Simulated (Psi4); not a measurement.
# CH3NSi (Si(CN)H3): r2SCANh/aug-pcseg-0 (density fitting)

Aim: the energy change on altering one bond length of CH3NSi (Si(CN)H3) at r2SCANh/aug-pcseg-0 (density fitting), from 2 runs. 

The results are computed with Psi4 1.11.

1 further run of the same task is left out (it didn't finish).

## Step 1: The structure to begin with

CH3NSi: 6 atoms, total charge 0, spin state singlet. SMILES: `[H][Si]([H])([H])C#N`. The shape is that of a GFN2-xTB optimisation.

Bond lengths: Si1–C2 1.866 Å, C2–N3 1.145 Å, Si1–H4 1.462 Å, Si1–H5 1.461 Å, Si1–H6 1.462 Å. Angles: Si1–C2–N3 179.6°, C2–Si1–H4 106.2°, C2–Si1–H5 106.3°, C2–Si1–H6 106.3°, H4–Si1–H5 112.5°, H4–Si1–H6 112.5°, H5–Si1–H6 112.4°.

## Step 2: The charge distribution at r2SCANh/aug-pcseg-0 (density fitting)

ch3nsi.in

```
memory 1600 MB

molecule system {
  0 1
  Si    -0.005910     0.005310    -0.607820
  C      0.007280    -0.009780     1.257730
  N      0.023780    -0.021100     2.402800
  H      1.395010     0.016460    -1.024950
  H     -0.715770     1.218710    -1.003950
  H     -0.704390    -1.209600    -1.023800
  no_reorient
  no_com
}

set {
  scf_type df
}

energy_value, wavefunction = energy("r2scanh/aug-pcseg-0", return_wfn=True)
oeprop(wavefunction, "QUADRUPOLE", "LOWDIN_CHARGES", "MBIS_CHARGES", "MULLIKEN_CHARGES", "NO_OCCUPATIONS", title="R2SCANH")
print_variables()
```

Launch:

```
psi4 ch3nsi.in ch3nsi.out -n 1
```

ch3nsi.out:

```text
Psi4 1.11 release

   => Loading Basis Set <=

    Name: AUG-PCSEG-0
    Role: ORBITAL
    Keyword: BASIS

         ---------------------------------------------------------
                                   SCF
                              RKS Reference
                        1 Threads,   1525 MiB Core
         ---------------------------------------------------------

  ==> Geometry <==

    Molecular point group: c1
    Full point group: C1

    Geometry (in Angstrom), charge = 0, multiplicity = 1:

       Center              X                  Y                   Z               Mass
    ------------   -----------------  -----------------  -----------------  -----------------
         SI          -0.005910000000     0.005310000000    -0.607820000000    27.976926534650
         C            0.007280000000    -0.009780000000     1.257730000000    12.000000000000
         N            0.023780000000    -0.021100000000     2.402800000000    14.003074004430
         H            1.395010000000     0.016460000000    -1.024950000000     1.007825032230
         H           -0.715770000000     1.218710000000    -1.003950000000     1.007825032230
         H           -0.704390000000    -1.209600000000    -1.023800000000     1.007825032230

  Running in c1 symmetry.

  Rotational constants: A =      2.83346  B =      0.14497  C =      0.14496 [cm^-1]
  Rotational constants: A =  84945.08086  B =   4346.08338  C =   4345.77957 [MHz]
  Nuclear repulsion =   82.887837989854148

  Charge       = 0
  Multiplicity = 1
  Electrons    = 30
  Nalpha       = 15
  Nbeta        = 15

  ==> Algorithm <==

  SCF Algorithm Type is DF.
  DIIS enabled.
  MOM disabled.
  Fractional occupation disabled.
  Guess Type is SAD.
  Energy threshold   = 1.00e-06
  Density threshold  = 1.00e-06
  Integral threshold = 1.00e-12

  ==> Primary Basis <==

  Basis Set: AUG-PCSEG-0
    Blend: AUG-PCSEG-0
    Number of shells: 32
    Number of basis functions: 52
    Number of Cartesian functions: 52
    Spherical Harmonics?: true
    Max angular momentum: 1

  ==> DFT Potential <==

   => LibXC <=

    Version 7.1.2

   => Composite Functional: R2SCANH <=

    R2SCANh Hyb-GGA Exchange-Correlation Functional

    Deriv               =              1
    GGA                 =           TRUE
    Meta                =           TRUE

    Exchange Hybrid     =           TRUE
    MP2 Hybrid          =          FALSE

   => Exchange Functionals <=

    0.9000   Re-regularized SCAN exchange by Furness et al

   => Exact (HF) Exchange <=

    0.1000               HF

   => Correlation Functionals <=

    1.0000   Re-regularized SCAN correlation by Furness et al

   => LibXC Density Thresholds  <==

    XC_HYB_MGGA_XC_R2SCANH:  1.00E-15

   => Molecular Quadrature <=

    Radial Scheme          =       TREUTLER
    Pruning Scheme         =           NONE
    Nuclear Scheme         =       TREUTLER

    Blocking Scheme        =         OCTREE
    BS radius alpha        =              1
    Pruning alpha          =              1
    Radial Points          =             75
    Spherical Points       =            302
    Total Points           =         131735
    Total Blocks           =           1057
    Max Points             =            256
    Max Functions          =             51
    Weights Tolerance      =       1.00E-15

   => Loading Basis Set <=

    Name: (AUG-PCSEG-0 AUX)
    Role: JKFIT
    Keyword: DF_BASIS_SCF

  ==> Integral Setup <==

  DFHelper Memory: AOs need 0.008 GiB; user supplied 0.682 GiB.
  SCF_SUBTYPE=INCORE selected. In-core MEM_DF algorithm will be used.
  Using in-core AOs.

  ==> MemDFJK: Density-Fitted J/K Matrices <==

    J tasked:                   Yes
    K tasked:                   Yes
    wK tasked:                   No
    Memory [MiB]:               698
    Algorithm:                 Core
    Schwarz Cutoff:           1E-12
    Mask sparsity (%):       0.8876
    Fitting Condition:        1E-10

   => Auxiliary Basis Set <=

  Basis Set: (AUG-PCSEG-0 AUX)
    Blend: DEF2-UNIVERSAL-JKFIT
    Number of shells: 106
    Number of basis functions: 334
    Number of Cartesian functions: 397
    Spherical Harmonics?: true
    Max angular momentum: 4

  Cached 100.0% of DFT collocation blocks in 0.435 [GiB].

  Minimum eigenvalue in the overlap matrix is 2.2979963832E-04.
  Reciprocal condition number of the overlap matrix is 2.9485159618E-05.
    Using symmetric orthogonalization.

  ==> Pre-Iterations <==

  SCF Guess: Superposition of Atomic Densities via on-the-fly atomic UHF (no occupation information).

   -------------------------
    Irrep   Nso     Nmo
   -------------------------
     A         52      52
   -------------------------
    Total      52      52
   -------------------------

  ==> Iterations <==

                           Total Energy        Delta E     RMS |[F,P]|

   @DF-RKS iter SAD:  -382.83856410839581   -3.82839e+02   0.00000e+00
   @DF-RKS iter   1:  -383.27969763164759   -4.41134e-01   9.88939e-03 ADIIS/DIIS
   @DF-RKS iter   2:  -383.16971336757166    1.09984e-01   1.31076e-02 ADIIS/DIIS
   @DF-RKS iter   3:  -383.37143918826723   -2.01726e-01   5.88989e-03 ADIIS/DIIS
   @DF-RKS iter   4:  -383.41515642131901   -4.37172e-02   8.51745e-04 ADIIS/DIIS
   @DF-RKS iter   5:  -383.41616445952411   -1.00804e-03   1.46183e-04 ADIIS/DIIS
   @DF-RKS iter   6:  -383.41619800448990   -3.35450e-05   3.21611e-05 DIIS
   @DF-RKS iter   7:  -383.41619945861498   -1.45413e-06   3.89009e-06 DIIS
   @DF-RKS iter   8:  -383.41619947950886   -2.08939e-08   1.71812e-07 DIIS
  Energy and wave function converged.

  ==> Post-Iterations <==

   Electrons on quadrature grid:
      Ntotal   =   29.9999991696 ; deviation = -8.304e-07

    Orbital Energies [Eh]
    ---------------------

    Doubly Occupied:

       1A    -66.146790     2A    -14.344177     3A    -10.217660
       4A     -5.287422     5A     -3.691741     6A     -3.689555
       7A     -3.689554     8A     -0.955339     9A     -0.625725
      10A     -0.468572    11A     -0.408490    12A     -0.408401
      13A     -0.361157    14A     -0.357293    15A     -0.357276

    Virtual:

      16A     -0.027858    17A     -0.027798    18A     -0.010297
      19A      0.010308    20A      0.051432    21A      0.051521
      22A      0.066193    23A      0.079601    24A      0.079625
      25A      0.109453    26A      0.130318    27A      0.132901
      28A      0.132928    29A      0.162899    30A      0.163002
      31A      0.170546    32A      0.189587    33A      0.263790
      34A      0.283137    35A      0.283187    36A      0.338129
      37A      0.447659    38A      0.491267    39A      0.657027
      40A      0.657449    41A      0.805905    42A      0.852806
      43A      0.853176    44A      0.860508    45A      0.927393
      46A      0.927435    47A      0.972881    48A      1.139564
      49A      1.240037    50A      1.396285    51A      1.396295
      52A      1.688659

    Final Occupation by Irrep:
              A
    DOCC [    15 ]
    NA   [    15 ]
    NB   [    15 ]

  @DF-RKS Final Energy:  -383.41619947950886

   => Energetics <=

    Nuclear Repulsion Energy =             82.8878379898541482
    One-Electron Energy =                -690.8091277864070889
    Two-Electron Energy =                 255.2578841884761687
    DFT Exchange-Correlation Energy =     -30.7527938714320754
    Empirical Dispersion Energy =           0.0000000000000000
    VV10 Nonlocal Energy =                  0.0000000000000000
    Total Energy =                       -383.4161994795088617

Computation Completed

Properties will be evaluated at   0.000000,   0.000000,   0.000000 [a0]

Properties computed using the SCF density matrix

 Multipole Moments:

 ------------------------------------------------------------------------------------
     Multipole            Electronic (a.u.)      Nuclear  (a.u.)        Total (a.u.)
 ------------------------------------------------------------------------------------

 L = 1.  Multiply by 2.5417464519 to convert [e a0] to [Debye]
 Dipole X            :         -0.2083920            0.1932245           -0.0151675
 Dipole Y            :          0.2149806           -0.2011991            0.0137815
 Dipole Z            :        -25.7919435           24.1956754           -1.5962681
 Magnitude           :                                                    1.5963996

 ------------------------------------------------------------------------------------

	total time  =          4 seconds =       0.07 minutes

Properties will be evaluated at   0.000000,   0.000000,   0.000000 [a0]

Properties computed using the R2SCANH density matrix

 Multipole Moments:

 ------------------------------------------------------------------------------------
     Multipole            Electronic (a.u.)      Nuclear  (a.u.)        Total (a.u.)
 ------------------------------------------------------------------------------------

 L = 1.  Multiply by 2.5417464519 to convert [e a0] to [Debye]
 Dipole X            :         -0.2083920            0.1932245           -0.0151675
 Dipole Y            :          0.2149806           -0.2011991            0.0137815
 Dipole Z            :        -25.7919435           24.1956754           -1.5962681
 Magnitude           :                                                    1.5963996

 L = 2.  Multiply by 1.3450342976 to convert [e a0^2] to [Debye ang]
 Quadrupole XX       :        -30.4361409           10.5678888          -19.8682521
 Quadrupole XY       :          0.0070008           -0.0060811            0.0009196
 Quadrupole XZ       :         -1.9134716            1.8395806           -0.0738910
 Quadrupole YY       :        -30.4135002           10.5444340          -19.8690662
 Quadrupole YZ       :          1.7614160           -1.6994290            0.0619870
 Quadrupole ZZ       :       -234.5775715          207.7798362          -26.7977353
 Traceless XX        :         68.0395967          -65.7294975            2.3100991
 Traceless YY        :         68.0622373          -65.7529523            2.3092850
 Traceless ZZ        :       -136.1018340          131.4824498           -4.6193841

 ------------------------------------------------------------------------------------
  Mulliken Charges: (a.u.)
   Center  Symbol    Alpha    Beta     Spin     Total
       1    SI     6.72187  6.72187  0.00000  0.55625
       2     C     3.08346  3.08346  0.00000 -0.16691
       3     N     3.70418  3.70418  0.00000 -0.40837
       4     H     0.49672  0.49672  0.00000  0.00657
       5     H     0.49689  0.49689  0.00000  0.00622
       6     H     0.49688  0.49688  0.00000  0.00625

   Total alpha = 15.00000, Total beta = 15.00000, Total charge = -0.00000

  Lowdin Charges: (a.u.)
   Center  Symbol    Alpha    Beta     Spin     Total
       1    SI     6.66438  6.66438  0.00000  0.67125
       2     C     3.18422  3.18422  0.00000 -0.36845
       3     N     3.57865  3.57865  0.00000 -0.15731
       4     H     0.52418  0.52418  0.00000 -0.04836
       5     H     0.52434  0.52434  0.00000 -0.04868
       6     H     0.52423  0.52423  0.00000 -0.04846

  Total alpha = 15.00000, Total beta = 15.00000, Total charge =  0.00000
  ==> Computing MBIS Charges <==

  Electron Count from Grid (Expected Number): 30.00000 (30.00000)
  Difference: -0.00000

  MBIS Charges: (a.u.)
   Center  Symbol  Z      Pop.       Charge
      1      SI   14   13.113927    0.886073
      2       C    6    6.131201   -0.131201
      3       N    7    7.259921   -0.259921
      4       H    1    1.164830   -0.164830
      5       H    1    1.165163   -0.165163
      6       H    1    1.164957   -0.164957

  MBIS Dipoles: [e a0]
   Center  Symbol  Z        X           Y           Z
      1      SI   14    0.000193    0.000138    0.006097
      2       C    6    0.001796   -0.001391    0.157334
      3       N    7   -0.001831    0.001344   -0.142097
      4       H    1    0.091781    0.000728   -0.020182
      5       H    1   -0.046395    0.079279   -0.019038
      6       H    1   -0.045757   -0.079557   -0.020332

  MBIS Quadrupoles: [e a0^2]
   Center  Symbol  Z      XX        XY        XZ        YY        YZ        ZZ
      1      SI   14   -7.4046    0.0000    0.0014   -7.4050   -0.0009   -7.3527
      2       C    6   -4.4027    0.0001   -0.0059   -4.4028    0.0043   -4.8596
      3       N    7   -4.3594    0.0001   -0.0065   -4.3592    0.0046   -4.8313
      4       H    1   -0.8675    0.0003   -0.0024   -0.9274   -0.0003   -0.8884
      5       H    1   -0.9118   -0.0261    0.0011   -0.8825   -0.0018   -0.8882
      6       H    1   -0.9129    0.0258    0.0015   -0.8826    0.0019   -0.8887

  MBIS Octupoles: [e a0^3]
   Center  Symbol  Z      XXX       XXY       XXZ       XYY       XYZ       XZZ       YYY       YYZ       YZZ       ZZZ
      1      SI   14   -0.0182   -0.0023    0.3057    0.0255    0.0002   -0.0089   -0.0050    0.3045    0.0138   -1.0774
      2       C    6   -0.0133   -0.0022    0.2124    0.0230    0.0002   -0.0009   -0.0053    0.2123    0.0006    0.3898
      3       N    7    0.0009    0.0001   -0.0314    0.0000    0.0000   -0.0013    0.0004   -0.0314    0.0009   -0.1603
      4       H    1    0.1969    0.0001   -0.0004    0.0964    0.0002    0.0749    0.0018    0.0001    0.0009   -0.0517
      5       H    1   -0.1337    0.0627    0.0010   -0.0139    0.0005   -0.0381    0.1896    0.0003    0.0651   -0.0493
      6       H    1   -0.1323   -0.0639   -0.0000   -0.0134   -0.0001   -0.0376   -0.1905   -0.0007   -0.0648   -0.0523

  MBIS Radial Moments:
   Center  Symbol  Z      [a0^2]      [a0^3]      [a0^4]
      1      SI   14   22.162296   62.814222   221.841942
      2       C    6   13.665150   33.079801   95.752822
      3       N    7   13.549980   29.333896   75.622800
      4       H    1    2.683303    5.737468   14.547214
      5       H    1    2.682542    5.734510   14.536567
      6       H    1    2.684185    5.740060   14.555396

  MBIS Valence Widths: [a0]
   Center  Symbol  Z     Width
      1      SI   14    0.660427
      2       C    6    0.508959
      3       N    7    0.452427
      4       H    1    0.442714
      5       H    1    0.442580
      6       H    1    0.442759

  MBIS Valence Charges: (a.u.)
   Center  Symbol  Z     Charge
      1      SI   14   -3.890893
      2       C    6   -4.468328
      3       N    7   -5.600648
      4       H    1   -1.164830
      5       H    1   -1.165163
      6       H    1   -1.164957
  Natural Orbital Occupations:

  Total Occupations:
  HONO-2 :   13  A    2.000
  HONO-1 :   14  A    2.000
  HONO-0 :   15  A    2.000
  LUNO+0 :   16  A    0.000
  LUNO+1 :   17  A    0.000
  LUNO+2 :   18  A    0.000
  LUNO+3 :   19  A    0.000

  Variable Map:
  ----------------------------------------------------------------------------
  "CURRENT ENERGY"              =>    -383.416199479509
  "CURRENT REFERENCE ENERGY"    =>    -383.416199479509
  "DD SOLVATION ENERGY"         =>       0.000000000000
  "DFT FUNCTIONAL TOTAL ENERGY" =>    -383.416199479509
  "DFT TOTAL ENERGY"            =>    -383.416199479509
  "DFT VV10 ENERGY"             =>       0.000000000000
  "DFT XC ENERGY"               =>     -30.752793871432
  "GRID ELECTRONS ALPHA"        =>      14.999999584815
  "GRID ELECTRONS BETA"         =>      14.999999584815
  "GRID ELECTRONS TOTAL"        =>      29.999999169629
  "NUCLEAR REPULSION ENERGY"    =>      82.887837989854
  "ONE-ELECTRON ENERGY"         =>    -690.809127786407
  "PCM POLARIZATION ENERGY"     =>       0.000000000000
  "PE ENERGY"                   =>       0.000000000000
  "SCF ITERATION ENERGY"        =>    -383.416199479509
  "SCF ITERATIONS"              =>       8.000000000000
  "SCF TOTAL ENERGY"            =>    -383.416199479509
  "TWO-ELECTRON ENERGY"         =>     255.257884188476
  "XC GRID RADIAL POINTS"       =>      75.000000000000
  "XC GRID SPHERICAL POINTS"    =>     302.000000000000
  "XC GRID TOTAL POINTS"        =>  131735.000000000000

  Array Variable Map:
  ----------------------------------------------------------------------------
  "CURRENT DIPOLE"              =>      -0.015167523743 ... -1.596268098341 1 by 3
  "R2SCANH DIPOLE"              =>      -0.015167523743 ... -1.596268098341 1 by 3
  "R2SCANH QUADRUPOLE"          =>     -19.868252053821 ... -26.797735328979 1 by 6
  "SCF DIPOLE"                  =>      -0.015167523743 ... -1.596268098341 1 by 3
  "SCF TOTAL ENERGIES"          =>    -382.838564108396 ... -383.416199479509 1 by 9

    Psi4 run time: 0:00:07.24
```

Wall time 8.1 s (1 thread of INTEL XEON PLATINUM 8581C at 2.10GHz (Emerald Rapids), shared host); peak memory 0.66 GiB.

Atomic charges (e):

```csv
atom,Löwdin,MBIS,Mulliken
Si1,+0.671,+0.886,+0.556
C2,-0.368,-0.131,-0.167
N3,-0.157,-0.260,-0.408
H4,-0.048,-0.165,+0.007
H5,-0.049,-0.165,+0.006
H6,-0.048,-0.165,+0.006
```

(Part 1 of 2 ends here.)
